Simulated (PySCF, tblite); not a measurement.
# C₇H₁₁N₃, a complex of two parts: infrared bands, NMR shifts and interaction energy

Wanted: the infrared bands, NMR shifts and interaction energy for `CC#N` with `CN1[C]N(C)C=C1`.

Computed with tblite 0.8.0 and PySCF 2.14.0; each step states its level. No surroundings beyond the atoms listed, unless a continuum is named. Atoms count from 0, parts from 1.

## 1. The system as given

21 atoms, charge 0, multiplicity 1; geometry: rigid parts in contact. Parts: 1 = atoms 0–5, `CC#N`, charge 0; 2 = atoms 6–20, `CN1[C]N(C)C=C1`, charge 0.

## 2. Docking the parts with GFN2-xTB

What the job is given:

```
{"job": {"kind": "dock", "xc": "GFN2-xTB", "basis": "xTB"}, "charge": 0, "multiplicity": 1, "parts": [{"atoms": "0-5", "charge": 0, "multiplicity": 1}, {"atoms": "6-20", "charge": 0, "multiplicity": 1}]}
C     -0.487309    -0.008982    -0.003507
C      0.949068     0.018809     0.006714
N      2.091466     0.038784     0.013987
H     -0.832200    -0.712361    -0.760652
H     -0.850992    -0.321436     0.974622
H     -0.870032     0.985186    -0.231163
C     -0.531922    -2.509718     2.907639
N     -1.298483    -1.476402     3.539419
C     -1.212138    -1.157791     4.872264
C     -2.077013    -0.138643     5.077636
N     -2.660244     0.125671     3.862904
C     -3.647281     1.142807     3.648641
C     -2.193298    -0.692696     2.886797
H     -0.805076    -2.537996     1.854560
H     -0.741524    -3.482549     3.360154
H      0.539011    -2.308154     2.996214
H     -0.558611    -1.671119     5.548481
H     -2.318727     0.408177     5.966588
H     -3.250253     2.129190     3.902758
H     -4.534993     0.956327     4.258894
H     -3.926590     1.128702     2.596827
```

Level: GFN2-xTB search for minima from random contacts, gas phase.

Command:

```
OMP_NUM_THREADS=1 python cluster_run.py task.json out
```

This one command runs all jobs of the session in turn.

What it wrote:

```text
step      E/eV     max force
  0    -796.96679    0.248
  1    -796.96689    0.630
  2    -796.96872    0.160
  3    -796.96956    0.113
  4    -796.97174    0.215
  5    -796.97283    0.183
  6    -796.97407    0.142
  7    -796.97580    0.192
  8    -796.97807    0.244
  9    -796.98048    0.209
 10    -796.98272    0.136
 11    -796.98480    0.192
 12    -796.98730    0.247
 13    -796.99010    0.220
 14    -796.99265    0.134
 15    -796.99492    0.126
 16    -796.99747    0.232
 17    -797.00049    0.240
 18    -797.00376    0.169
 19    -797.00685    0.159
 20    -797.00945    0.156
 21    -797.01145    0.155
 22    -797.01312    0.097
 23    -797.01487    0.118
 24    -797.01667    0.145
 25    -797.01844    0.152
 26    -797.02031    0.151
 27    -797.02256    0.139
 28    -797.02539    0.145
 29    -797.02873    0.175
 30    -797.03226    0.417
 31    -797.03498    0.291
 32    -797.03847    0.248
 33    -797.04068    0.242
 34    -797.04210    0.085
 35    -797.04280    0.075
 36    -797.04393    0.095
 37    -797.04453    0.068
 38    -797.04515    0.056
 39    -797.04554    0.054
 40    -797.04603    0.045
 41    -797.04650    0.040
 42    -797.04702    0.058
 43    -797.04759    0.071
 44    -797.04833    0.065
 45    -797.04922    0.058
 46    -797.05011    0.060
 47    -797.05084    0.073
 48    -797.05152    0.055
 49    -797.05220    0.062
 50    -797.05281    0.077
 51    -797.05321    0.073
 52    -797.05345    0.060
 53    -797.05365    0.034
 54    -797.05382    0.024
 55    -797.05393    0.040
 56    -797.05402    0.043
 57    -797.05412    0.032
 58    -797.05426    0.026
 59    -797.05440    0.037
 60    -797.05453    0.055
 61    -797.05468    0.056
 62    -797.05484    0.040
 63    -797.05499    0.025
 64    -797.05509    0.020
 65    -797.05515    0.024
 66    -797.05520    0.026
 67    -797.05526    0.019
 68    -797.05532    0.014

distinct minima (kcal/mol above the one taken): 0.00 5.14
by PBE0-D3(BJ)/def2-SVP single points: 0.00 4.25
binding energy -6.389 kcal/mol
```

Relaxation path: (not every step is listed)

```csv
step,energy from step 0 (eV),largest force (eV/Å)
0,0.0000,0.2484
2,-0.0019,0.1597
4,-0.0050,0.2156
6,-0.0073,0.1415
8,-0.0113,0.2439
10,-0.0159,0.1358
12,-0.0205,0.2473
14,-0.0259,0.1345
16,-0.0307,0.2324
20,-0.0427,0.1555
24,-0.0499,0.1440
28,-0.0586,0.1455
32,-0.0717,0.2483
36,-0.0771,0.0951
40,-0.0792,0.0444
44,-0.0815,0.0658
48,-0.0847,0.0551
52,-0.0867,0.0598
56,-0.0872,0.0431
58,-0.0875,0.0259
60,-0.0877,0.0542
62,-0.0881,0.0401
64,-0.0883,0.0202
66,-0.0884,0.0262
68,-0.0885,0.0136
```

Distances of close pairs at the start and the end, largest changes first:

```csv
bond,before (Å),after (Å),change (Å)
C0–H4,1.089,1.110,+0.021
C0–C1,1.437,1.430,-0.007
N7–C12,1.357,1.354,-0.003
C1–N2,1.143,1.145,+0.002
N10–C12,1.357,1.354,-0.002
C6–H14,1.093,1.091,-0.002
N7–C8,1.373,1.371,-0.002
C6–N7,1.433,1.435,+0.002
```

Contacts between the parts in the structure taken on (a selection, picked against the atoms' radii; other short pairs can be missing):

```csv
atoms,distance (Å),kind (by distance and angle),angle (°)
H4···C12,2.01,inside the van der Waals sum,–
```

Minima and a leading contact of each: 0.00 kcal/mol, H4···C12 2.01 Å (inside the van der Waals sum); 5.14 kcal/mol, N2···H16 2.83 Å (at van der Waals distance).

## 3. Infrared spectrum: GFN2-xTB

What the job is given:

```
{"job": {"kind": "ir", "xc": "GFN2-xTB", "basis": "xTB"}, "charge": 0, "multiplicity": 1, "parts": [{"atoms": "0-5", "charge": 0, "multiplicity": 1}, {"atoms": "6-20", "charge": 0, "multiplicity": 1}]}
C     -0.742835     0.057163     0.070088
C      0.645848    -0.094051     0.374298
N      1.752893    -0.225601     0.635189
H     -1.020812    -0.624450    -0.732278
H     -1.333783    -0.181030     0.979024
H     -0.943209     1.082008    -0.236684
C     -0.365854    -2.494011     2.884605
N     -1.193895    -1.489847     3.488740
C     -1.215222    -1.223423     4.833791
C     -2.077079    -0.195882     5.009152
N     -2.550465     0.130673     3.762990
C     -3.487511     1.185233     3.505990
C     -2.018739    -0.663716     2.803462
H     -0.702422    -2.662656     1.863698
H     -0.431794    -3.427770     3.445827
H      0.677848    -2.169704     2.858919
H     -0.629979    -1.776801     5.539229
H     -2.387953     0.315523     5.896842
H     -3.066418     2.154649     3.785731
H     -4.410855     1.029984     4.069598
H     -3.714905     1.189514     2.441565
```

Method: GFN2-xTB harmonic vibrations, gas phase.

What it wrote:

```text
mode    cm-1     km/mol
  1      -5.6      3.67
  2      26.7      7.89
  3      38.0      2.50
  4      68.8      1.98
  5      88.1      0.30
  6     106.5      0.08
  7     150.3     20.22
  8     201.4     32.35
  9     250.8      6.67
 10     268.4      1.41
 11     272.8      8.02
 12     393.0      5.31
 13     396.1      2.89
 14     411.6      0.20
 15     579.5      0.02
 16     603.0      5.17
 17     619.8      2.58
 18     742.7      1.31
 19     761.9      0.13
 20     788.6      8.36
 21     991.8      5.25
 22    1003.6      2.34
 23    1006.1     11.12
 24    1010.3     14.94
 25    1019.9     28.08
 26    1057.8      0.87
 27    1063.9     10.00
 28    1101.8      7.26
 29    1111.7      0.48
 30    1113.2      0.36
 31    1167.4      3.01
 32    1324.1      0.49
 33    1371.4      3.56
 34    1378.3     24.06
 35    1400.2      7.51
 36    1402.2     17.62
 37    1413.3      2.79
 38    1420.8     74.57
 39    1422.3     10.92
 40    1429.1      6.66
 41    1467.3      5.50
 42    1468.0     10.55
 43    1477.0      6.12
 44    1480.7      4.36
 45    1564.8      3.63
 46    2403.4    308.79
 47    2694.8    682.20
 48    2962.2     29.04
 49    2971.8     23.29
 50    2980.2     45.60
 51    2994.3     33.31
 52    3020.5     10.85
 53    3025.6      9.87
 54    3040.2     10.91
 55    3044.2     14.63
 56    3170.7      8.92
 57    3186.1     32.16
```

The strongest bands and the atoms that carry them:

```csv
cm⁻¹,km/mol,atoms
201,32.4,"C12 27 %, N10 10 %"
1421,74.6,"N10 17 %, H4 14 %, N7 13 %"
2403,308.8,"C1 60 %, N2 38 %"
2695,682.2,H4 92 %
2980,45.6,"H19 63 %, H18 33 %"
2994,33.3,"H14 85 %, H15 10 %"
```

Strongest bands of the parts alone (cm⁻¹, km/mol): part 1: 999 (18), 1368 (23), 2423 (197); part 2: 1418 (75), 2958 (67), 2975 (99).

On forming the cluster at 298.15 K and 1 atm (harmonic, kcal/mol): zero-point energy +0.61, all enthalpy terms beyond the electronic energy +0.51, −TΔS +10.21. 1 imaginary mode is left out of these sums, so they are rough.

## 4. NMR shieldings: PBE0/pcSseg-1

Same as in step 3 but for these lines:

```diff
@@ -1,2 +1,2 @@
-{"job": {"kind": "ir", "xc": "GFN2-xTB", "basis": "xTB"}, "charge": 0, "multiplicity": 1, "parts": [{"atoms": "0-5", "charge": 0, "multiplicity": 1}, {"atoms": "6-20", "charge": 0, "multiplicity": 1}]}
+{"job": {"kind": "nmr", "xc": "PBE0", "basis": "pcSseg-1"}, "charge": 0, "multiplicity": 1, "parts": [{"atoms": "0-5", "charge": 0, "multiplicity": 1}, {"atoms": "6-20", "charge": 0, "multiplicity": 1}]}
 C     -0.742835     0.057163     0.070088
```

With the program's defaults for keys left out, this is: GIAO PBE0/pcSseg-1 NMR shielding, non-relativistic, gas phase.

What it wrote:

```text
coarse grid: 17608 points
cycle   1  E = -436.8668825921  dE =  1.560e+00  |g| = 4.949e-01  |ddm| = 4.177e+00
cycle   2  E = -436.7714293665  dE =  9.545e-02  |g| = 8.477e-01  |ddm| = 1.247e+00
cycle   3  E = -436.9232464206  dE = -1.518e-01  |g| = 1.736e-01  |ddm| = 7.087e-01
cycle   4  E = -436.9297561601  dE = -6.510e-03  |g| = 4.801e-02  |ddm| = 1.614e-01
cycle   5  E = -436.9301820752  dE = -4.259e-04  |g| = 1.890e-02  |ddm| = 4.563e-02
cycle   6  E = -436.9302576688  dE = -7.559e-05  |g| = 2.875e-03  |ddm| = 1.929e-02
cycle   7  E = -436.9302594821  dE = -1.813e-06  |g| = 9.880e-04  |ddm| = 4.237e-03
final grid: 170528 points
cycle   8  E = -436.9849773429  dE = -5.290e-05  |g| = 8.381e-03  |ddm| = 3.411e-02
cycle   9  E = -436.9849755091  dE =  1.834e-06  |g| = 9.047e-03  |ddm| = 1.415e-02
cycle  10  E = -436.9849947528  dE = -1.924e-05  |g| = 1.680e-03  |ddm| = 7.627e-03
cycle  11  E = -436.9849953514  dE = -5.985e-07  |g| = 3.458e-04  |ddm| = 1.602e-03
cycle  12  E = -436.9849953680  dE = -1.661e-08  |g| = 2.226e-04  |ddm| = 3.732e-04
cycle  13  E = -436.9849953781  dE = -1.014e-08  |g| = 4.214e-05  |ddm| = 1.814e-04
cycle  14  E = -436.9849953784  dE = -2.726e-10  |g| = 2.600e-05  |ddm| = 5.217e-05
converged SCF energy = -436.9849953784

GIAO shielding tensors (ppm)
atom      isotropic    diamagn.    paramagn.     s11        s22        s33       span
  0 C      183.398     256.588     -73.190    174.025    182.564    193.604     19.579
  1 C       61.677     265.865    -204.188    -54.466    -50.171    289.669    344.135
  2 N      -22.785     344.413    -367.198   -193.757   -184.063    309.466    503.223
  3 H       30.323      32.634      -2.311     26.399     28.416     36.152      9.753
  4 H       23.166      28.745      -5.578     11.944     18.858     38.697     26.753
  5 H       30.471      32.923      -2.452     26.265     28.272     36.876     10.611
  6 C      147.458     249.301    -101.843    127.133    131.199    184.040     56.907
  7 N       58.944     329.943    -270.999    -77.764     93.455    161.141    238.906
  8 C       60.864     247.308    -186.445    -15.134     67.986    129.739    144.873
  9 C       62.942     250.904    -187.962    -13.092     70.110    131.810    144.902
 10 N       61.735     339.091    -277.356    -73.600     98.869    159.937    233.537
 11 C      147.954     243.446     -95.493    125.685    131.564    186.612     60.927
 12 C      -39.126     266.357    -305.483   -229.767     -1.547    113.936    343.703
 13 H       27.465      32.950      -5.485     23.678     27.152     31.565      7.888
 14 H       28.051      28.173      -0.122     23.310     26.874     33.969     10.659
 15 H       27.445      33.348      -5.904     24.106     25.405     32.824      8.718
 16 H       24.745      26.596      -1.851     22.042     25.008     27.186      5.144
 17 H       24.787      26.892      -2.105     22.072     25.324     26.966      4.894
 18 H       27.914      29.911      -1.997     24.161     25.646     33.935      9.774
 19 H       27.973      24.767       3.206     23.569     26.105     34.244     10.675
 20 H       27.451      31.219      -3.768     22.955     27.639     31.760      8.805

== part 1 alone, relaxed ==
coarse grid: 5096 points
cycle   1  E = -132.5190596721  dE =  2.820e-01  |g| = 4.011e-01  |ddm| = 2.136e+00
cycle   2  E = -132.3929342212  dE =  1.261e-01  |g| = 8.652e-01  |ddm| = 1.013e+00
cycle   3  E = -132.5592469508  dE = -1.663e-01  |g| = 7.311e-02  |ddm| = 6.487e-01
cycle   4  E = -132.5604732482  dE = -1.226e-03  |g| = 2.292e-02  |ddm| = 6.606e-02
cycle   5  E = -132.5605946843  dE = -1.214e-04  |g| = 3.749e-03  |ddm| = 1.823e-02
cycle   6  E = -132.5605979352  dE = -3.251e-06  |g| = 7.323e-04  |ddm| = 3.120e-03
final grid: 49528 points
cycle   7  E = -132.5768114234  dE = -1.159e-05  |g| = 4.651e-03  |ddm| = 1.372e-02
cycle   8  E = -132.5768118338  dE = -4.103e-07  |g| = 4.519e-03  |ddm| = 6.394e-03
cycle   9  E = -132.5768167285  dE = -4.895e-06  |g| = 4.271e-04  |ddm| = 2.917e-03
cycle  10  E = -132.5768167612  dE = -3.271e-08  |g| = 2.074e-04  |ddm| = 4.136e-04
cycle  11  E = -132.5768167697  dE = -8.482e-09  |g| = 4.539e-05  |ddm| = 1.369e-04
cycle  12  E = -132.5768167702  dE = -4.809e-10  |g| = 4.048e-06  |ddm| = 3.015e-05
converged SCF energy = -132.5768167702

GIAO shielding tensors (ppm)
atom      isotropic    diamagn.    paramagn.     s11        s22        s33       span
  0 C      186.258     249.545     -63.288    179.822    179.899    199.051     19.229
  1 C       66.768     260.823    -194.055    -45.954    -45.945    292.202    338.156
  2 N      -31.966     339.800    -371.766   -203.596   -203.467    311.165    514.761
  3 H       29.788      28.297       1.491     25.195     27.736     36.434     11.239
  4 H       29.795      28.304       1.492     25.200     27.745     36.441     11.242
  5 H       29.798      28.299       1.498     25.209     27.736     36.448     11.239

== part 2 alone, relaxed ==
coarse grid: 12520 points
cycle   1  E = -304.3324691051  dE =  1.251e+00  |g| = 3.289e-01  |ddm| = 3.544e+00
cycle   2  E = -304.3347333823  dE = -2.264e-03  |g| = 3.436e-01  |ddm| = 8.653e-01
cycle   3  E = -304.3622752178  dE = -2.754e-02  |g| = 6.475e-02  |ddm| = 4.288e-01
cycle   4  E = -304.3630157284  dE = -7.405e-04  |g| = 2.714e-02  |ddm| = 6.536e-02
cycle   5  E = -304.3631899095  dE = -1.742e-04  |g| = 2.901e-03  |ddm| = 3.078e-02
cycle   6  E = -304.3631915738  dE = -1.664e-06  |g| = 1.372e-03  |ddm| = 4.692e-03
final grid: 121000 points
cycle   7  E = -304.4011730822  dE = -3.649e-05  |g| = 6.859e-03  |ddm| = 2.473e-02
cycle   8  E = -304.4011728364  dE =  2.459e-07  |g| = 7.076e-03  |ddm| = 1.246e-02
cycle   9  E = -304.4011853100  dE = -1.247e-05  |g| = 1.025e-03  |ddm| = 6.648e-03
cycle  10  E = -304.4011855472  dE = -2.372e-07  |g| = 1.878e-04  |ddm| = 1.176e-03
cycle  11  E = -304.4011855548  dE = -7.550e-09  |g| = 2.847e-05  |ddm| = 1.821e-04
cycle  12  E = -304.4011855549  dE = -9.140e-11  |g| = 2.047e-05  |ddm| = 4.067e-05
converged SCF energy = -304.4011855549

GIAO shielding tensors (ppm)
atom      isotropic    diamagn.    paramagn.     s11        s22        s33       span
  0 C      147.560     242.940     -95.380    124.738    131.584    186.358     61.621
  1 N       60.970     335.913    -274.943    -78.096    102.979    158.026    236.122
  2 C       62.493     254.728    -192.235    -14.374     70.579    131.275    145.650
  3 C       62.495     254.730    -192.235    -14.330     70.585    131.230    145.560
  4 N       60.956     335.921    -274.965    -78.135    102.974    158.029    236.165
  5 C      147.549     242.950     -95.401    124.697    131.606    186.343     61.646
  6 C      -51.414     248.686    -300.101   -258.789     -1.846    106.393    365.182
  7 H       27.324      28.685      -1.361     23.084     26.783     32.103      9.019
  8 H       28.030      28.237      -0.207     23.886     26.194     34.009     10.124
  9 H       28.031      28.243      -0.212     23.884     26.185     34.023     10.139
 10 H       24.729      32.431      -7.702     22.194     25.020     26.973      4.779
 11 H       24.732      32.434      -7.702     22.197     25.025     26.975      4.778
 12 H       28.028      28.241      -0.213     23.876     26.202     34.007     10.131
 13 H       28.028      28.240      -0.212     23.880     26.184     34.019     10.138
 14 H       27.325      28.682      -1.356     23.093     26.779     32.104      9.011
```

Run time: 3.3 min. Hardware: 1 thread of Intel Xeon at 2.50GHz, shared host; peak memory 0.93 GiB.

The references, computed at this level on geometries of the same kind, shield at (ppm): 1H TMS 31.72, 13C TMS 186.9, 15N NH3 267.7. Their shielding less the atom's gives the shift. The references are single molecules in the gas phase, so shifts against H2O, NH3, PH3, H3PO4 or CFCl3 are not on the usual liquid scales and can be off by tens of ppm.

```csv
atoms,environment,σ (ppm),δ (ppm)
C12,carbon bonded to 2 N,-39.1,226.1
C8,"carbon bonded to C, N, H",60.9,126.1
C1,"carbon bonded to C, N",61.7,125.2
C9,"carbon bonded to C, N, H",62.9,124.0
C6,"carbon bonded to N, 3 H",147.5,39.5
C11,"carbon bonded to N, 3 H",148.0,39.0
C0,"carbon bonded to C, 3 H",183.4,3.5
H4,hydrogen on a carbon bonded to C,23.17,8.55
H16,"hydrogen on a carbon bonded to C, N",24.75,6.97
H17,"hydrogen on a carbon bonded to C, N",24.79,6.93
H15,hydrogen on a carbon bonded to N,27.44,4.27
H20,hydrogen on a carbon bonded to N,27.45,4.27
H13,hydrogen on a carbon bonded to N,27.47,4.25
H18,hydrogen on a carbon bonded to N,27.91,3.80
H19,hydrogen on a carbon bonded to N,27.97,3.74
H14,hydrogen on a carbon bonded to N,28.05,3.67
H3,hydrogen on a carbon bonded to C,30.32,1.39
H5,hydrogen on a carbon bonded to C,30.47,1.25
N2,nitrogen bonded to C,-22.8,290.5
N7,nitrogen bonded to 3 C,58.9,208.8
N10,nitrogen bonded to 3 C,61.7,206.0
```

The run also stored atomic charges by several schemes (e):

```csv
atoms,Mulliken,IAO,Hirshfeld,ESP fit
C0,-0.26,-0.49,-0.11,-0.69
C1,-0.02,0.15,0.08,0.55
N2,-0.29,-0.29,-0.26,-0.57
C6,-0.04,-0.31,-0.05,-0.47
N7,-0.56,-0.05,-0.01,0.57
C8,0.09,-0.13,-0.03,-0.34
C9,0.08,-0.14,-0.04,-0.39
N10,-0.57,-0.05,-0.01,0.59
C11,-0.03,-0.31,-0.05,-0.36
C12,0.16,-0.22,-0.10,-0.82
```

Mayer bond orders: C0–C1 1.05, C1–N2 3.04, C6–N7 0.92, N7–C8 1.09, C8–C9 1.65, C9–N10 1.08, N10–C11 0.93, N10–C12 1.17, C12–N7 1.17.

Ring of atoms N7, C8, C9, N10, C12: NICS(0) -12.3, NICS(1) -10.4, NICS(1)zz -26.0 ppm (means of both faces).

What binding changes (parts relaxed alone, same level, their own basis):

```csv
atom,σ alone (ppm),σ in the cluster,shift on binding (ppm)
C12,-51.41,-39.13,-12.29
N2,-31.97,-22.78,-9.18
C1,66.77,61.68,+5.09
C0,186.26,183.40,+2.86
N7,60.97,58.94,+2.03
H4,29.80,23.17,+6.63
H5,29.80,30.47,-0.67
H15,28.03,27.44,+0.59
H3,29.79,30.32,-0.53
```

(Part 1 of 4 ends here.)
